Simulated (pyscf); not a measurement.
`[AsH3]` + `[GaH3]` → `[GaH2][AsH2]` + `[H][H]`, a four-centre exchange (singlet surface; As–H, Ga–H broken, As–Ga, H–H formed). PySCF, gas phase, ωB97X-D3(BJ)/def2-SVP geometries. Energies in kcal/mol from the separated reactants.

Small-basis levels: PySCF, no dispersion term, spherical d functions. AM1 to PM7: differences of heats of formation from MOPAC, which are fitted to 298 K values and so differ in kind from electronic energies by zero-point and thermal terms. GFN2-xTB: tblite. 

```
level                   barrier  reaction energy
----------------------  -------  ---------------
SVWN5/6-31G*+LANL2DZ        8.5            -12.3
PBE/6-31G*+LANL2DZ            ?            -12.0
B3LYP/STO-3G               20.4            -11.7
PBE/def2-SVP               11.5             -9.6
GFN2-xTB                      ?             +4.9
AM1                       -37.9            -21.8
PM3                       -18.1            -30.6
PM6                        18.2            -37.2
PM7                        52.1            -30.3
ωB97M-D3(BJ)/def2-TZVP        ?             -8.9
```

Problem. Fill in the missing entries.

Solution. 
- PBE/6-31G*+LANL2DZ, barrier: 17.2
- GFN2-xTB, barrier: 29.5
- ωB97M-D3(BJ)/def2-TZVP, barrier: 21.1

Against the last row the barrier runs from -58.9 (AM1) to +31.0 kcal/mol (PM7). This geometry lies under both sides at AM1 and under the reactants at PM3, so the entry may be no barrier of that level: it is a single point on another level's saddle. ωB97M-D3(BJ)/def2-TZVP has limits of its own. On the reactant side the descent ends in a complex, 5.5 kcal/mol under the separated species and 22.5 kcal/mol under the saddle at ωB97X-D3(BJ)/def2-TZVP. At the saddle there is also a short Ga–H contact that neither side keeps. At ωB97X-D3(BJ)/def2-TZVP the barrier from the zero used here is 17.0 kcal/mol. One saddle was located; it need not be the lowest between these sides. In the def2 sets elements up to Kr have no core potential.
